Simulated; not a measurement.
**How the Voigt–Reuss–Hill bulk modulus of rutile MgF₂ moves with the method**

No measured value is used here.

| level (code) | value (GPa) | cell (Å³/atom) |
|---|---|---|
| LDA | 112 | 10.42 |
| PBE | 91.2 | 11.38 |
| PBEsol | 97.8 | 10.98 |
| r²SCAN | 105 | 10.84 |

Each level is taken at its own relaxed cell. Cutoffs differ between the levels. The program's density-functional and Hartree–Fock values are scalar-relativistic unless marked +SOC, with PAW data made under PBE.

The program is an electronic-structure code.
